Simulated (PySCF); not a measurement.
Species: C4H11N.
Atom-mapped SMILES: `[CH3:1][CH2:2][CH2:3][NH:4][CH3:5]` (hydrogens: H6, H7, H8 on C1; H9, H10 on C2; H11, H12 on C3; H13 on N4; H14, H15, H16 on C5)

Jobs on this species (16 atoms, 42 electrons) with PySCF (density fitting). Hardware of each: x86-64 server, one thread, on a shared host. Times come from a shared host and carry two figures at best.

```
                                                             level and settings                                                                          work  basis functions  SCF cycles  wall time
                                                                 B97-2/pcSseg-1                                                                    shieldings              140           ?          ?
                                                                     PBE0/6-31G                                       shieldings, charges and field gradients               67           ?          ?
                                                             CAM-B3LYP/pcSseg-1                                                                    shieldings              140          12       11 s
                                                             BHandHLYP/pcSseg-1                                                                    shieldings              140          12      8.3 s
delta-SCF UKS SCAN, pcX-2 on the ionised atom, pcseg-1 elsewhere, spin-free X2C                                                 ΔSCF core ionisation, 5 holes              156          79       60 s
                                             PBE0-D3(BJ)/def2-SVP, grid level 1                                   geometry optimisation from an MMFF94s start              125          50       62 s
                                                                 PBE0/def2-TZVP                                       shieldings, charges and field gradients              221          12       18 s
                                                                    B3LYP/pcJ-1  spin–spin couplings from 16 perturbed nuclei, spin–dipole term for 1 of them              245          12       57 s
                                                             PBE0/6-311+G(2d,p)                                       shieldings, charges and field gradients              201          12       15 s
```

Q: Fill in the missing figures.

A: 
- B97-2/pcSseg-1; shieldings: 8.4 s, 12 SCF cycles
- PBE0/6-31G; shieldings, charges and field gradients: 4.2 s, 12 SCF cycles

Q: What do all jobs in the table cost together?

A: About 4.1 min; the longest takes about 25 % of that, and about 15 times as long as the shortest.

Time and hardware: 9 timed runs behind this (inputs of 16 atoms) needed 4.2 to 62 s of wall time each (median 15 s), on one thread (processor not recorded). Among them: PBE0/6-31G NMR shielding, 4.2 s; BHandHLYP/pcSseg-1 NMR shielding, 8.3 s; CAM-B3LYP/pcSseg-1 NMR shielding, 11 s; PBE0/6-311+G(2d,p) NMR shielding, 15 s; B3LYP/pcJ-1 indirect spin-spin coupling, 57 s; PBE0-D3(BJ)/def2-SVP geometry optimisation, 62 s. This isn't a like-for-like benchmark.
